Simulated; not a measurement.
Input (PBE0/STO-3G):

Input:
```yaml
crystal:
  periodic: [false, false, false]
  atoms:
    - {symbol: N, position_ang: [0.01661981, -0.02999986, 1.39162225]}
    - {symbol: C, position_ang: [-0.01543844, -0.07018388, -1.37864102]}
    - {symbol: C, position_ang: [-0.00321387, 1.11294563, 0.70125942]}
    - {symbol: C, position_ang: [0.01978865, -1.16819845, 0.66438837]}
    - {symbol: C, position_ang: [0.00495939, -1.32735553, -0.74026160]}
    - {symbol: C, position_ang: [-0.01980593, 1.14405432, -0.68702450]}
    - {symbol: H, position_ang: [-0.02881825, -0.01569131, -2.47237714]}
    - {symbol: H, position_ang: [-0.00590766, 2.03625053, 1.28067660]}
    - {symbol: H, position_ang: [0.03638505, -2.06029569, 1.29842183]}
    - {symbol: H, position_ang: [-0.03573655, 2.10216299, -1.20640101]}
basis:
  gaussian:
    orbitals: STO-3G
hamiltonian:
  xc: {name: PBE0}
total_charge: -1
```

End of the output:

```
integrals: 0.01 GiB planned
484 factors; integrals over basis functions are off by at most 4.3e-5 eV
mean field: 0.12 GiB planned
mean field evaluation 1: about -6640.5421 eV, gradient 3.0e1 eV
mean field evaluation 2: about -6604.9122 eV, gradient 8.4e1 eV
mean field evaluation 4: about -6643.4017 eV, gradient 7.8e0 eV
mean field evaluation 8: about -6643.5457 eV, gradient 2.8e-1 eV
mean field evaluation 16: about -6643.5460 eV, gradient 6.5e-5 eV
mean field -6643.54604975 eV, -244.1458141712 hartree, gradient 6.5e-5 eV, S^2 0.000000; 0 other end points of the search recorded, 0 dependent functions left out
reference -6643.54606431 eV, -244.1458147062 hartree; 21, 21 occupied and 13, 13 virtual orbitals, 484 factors
Total energy: -6643.54606431 eV, -244.1458147062 hartree
```
